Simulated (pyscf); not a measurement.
PySCF, gas phase, ωB97X-D3(BJ)/def2-SVP geometries. MP2 and CC: frozen core, UHF for open shells. ΔMP2 is the change of the MP2 total energy from the triple- to the quadruple-zeta basis.

Q: water (H₂O) + F–SiH₂–Cl → HO–SiH₂–F + hydrogen chloride (HCl)
Surface: singlet. Broken: H–O, Cl–Si. Formed: O–Si, Cl–H. Give ΔE‡ and ΔE from CCSD(T)/def2-TZVPP + ΔMP2(QZVPP), relative to the separated reactants.

A: ΔE‡ = 63.3 kJ/mol, ΔE = -8.1 kJ/mol. Zero-point energy shifts the barrier by +0.6 kJ/mol. It is a four-centre exchange, with an imaginary mode of 398i cm⁻¹. On the reactant side the descent ends in an adduct with a O–Si contact, 37.9 kJ/mol over the separated species and 15.6 kJ/mol under the saddle at ωB97X-D3(BJ)/def2-TZVP. On the product side the descent ends in a complex, 17.6 kJ/mol under the separated species and 73.7 kJ/mol under the saddle at ωB97X-D3(BJ)/def2-TZVP. What is counted as formed (O–Si) is already present as a longer contact in the reactant adduct; forming that adduct is a step of its own. At ωB97X-D3(BJ)/def2-TZVP the barrier from the zero used here is 53.5 kJ/mol. This is the saddle that the search found; another between the same sides may lie lower. The CCSD(T) − MP2 part came from the unnamed code, without density fitting, on the same reference.
